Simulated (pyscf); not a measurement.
Single points on ωB97X-D3(BJ)/def2-SVP structures (PySCF, gas phase). Correlated levels are frozen-core, on RHF or UHF. ΔMP2 is the change of the MP2 total energy from the triple- to the quadruple-zeta basis.

Question: H₂C=C=CH₂ + HBr → H₂C=C(CH₃)–Br
Surface: singlet. Broken: Br–H. Formed: C–H, Br–C. Give ΔE‡ and ΔE from CCSD(T)/def2-TZVPP + ΔMP2(QZVPP), relative to the separated reactants.

Answer: ΔE‡ = 36.2 kcal/mol, ΔE = -33.1 kcal/mol. Zero-point energy shifts the barrier by +0.5 kcal/mol. It is an addition across a multiple bond or ene-type step, with an imaginary mode of 1375i cm⁻¹. On the product side the descent stops before full relaxation (2-bromopropene has only one distinct conformer), 2.5 kcal/mol over the lowest minimum found and 66.6 kcal/mol under the saddle at ωB97X-D3(BJ). At ωB97X-D3(BJ) the barrier from the zero used here is 32.8 kcal/mol. The same reactants have a lower exit, to HC≡C–CH₃ + HBr (barrier +28.3 kcal/mol at ωB97M-D3(BJ), against +33.4 kcal/mol here). One saddle was located; it need not be the lowest between these sides. The CCSD(T) − MP2 part came from the unnamed code, without density fitting, on the same reference. The frozen core leaves the outer d or s,p core shells of the metals and heavy elements correlated in the MP2 and CC values, and def2-TZVPP describes them poorly, which can shift differences by a few kcal/mol. Elements up to Kr have no core potential and no relativistic terms here.
